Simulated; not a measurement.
Relaxation of C3H5N (9 atoms, charge 0, multiplicity 1), to a largest force component of 0.015 eV/Å in at most 40 steps.

The calculation used an electronic-structure code, RKS B3LYP-D4/def2-SVP.

```xyz
9
Properties=species:S:1:pos:R:3
C -1.082 0.745 -1.456
C -0.265 0.451 -0.711
C 0.766 0.045 0.202
N 0.332 -0.844 1.223
H -1.899 1.080 -2.159
H 1.603 -0.447 -0.327
H 1.263 0.921 0.711
H -0.128 -1.635 0.749
H -0.501 -0.363 1.749
```

Question: Where does it end, and by what steps?

Answer: It converged. After 7 steps the energy has fallen by 0.545 eV; H8 moved furthest, 0.11 Å.

| step | energy less start (eV) | largest force component (eV/Å) | accepted |
| --- | --- | --- | --- |
| 0 | 0.0000 | 7.796 | yes |
| 1 | -0.5160 | 1.031 | yes |
| 2 | -0.5410 | 0.355 | yes |
| 3 | -0.5439 | 0.122 | yes |
| 4 | -0.5447 | 0.058 | yes |
| 5 | -0.5451 | 0.056 | yes |
| 6 | -0.5453 | 0.035 | yes |
| 7 | -0.5454 | 0.006 | yes |

```xyz
9
Properties=species:S:1:pos:R:3
C -1.125 0.811 -1.519
C -0.247 0.480 -0.751
C 0.775 0.042 0.214
N 0.309 -0.861 1.264
H -1.897 1.109 -2.203
H 1.598 -0.449 -0.335
H 1.226 0.932 0.686
H -0.102 -1.694 0.841
H -0.447 -0.416 1.786
```

Whether the end is a true minimum wasn't checked by a vibrational analysis.

Run time: 26 s on 1 CPU thread of a shared host.
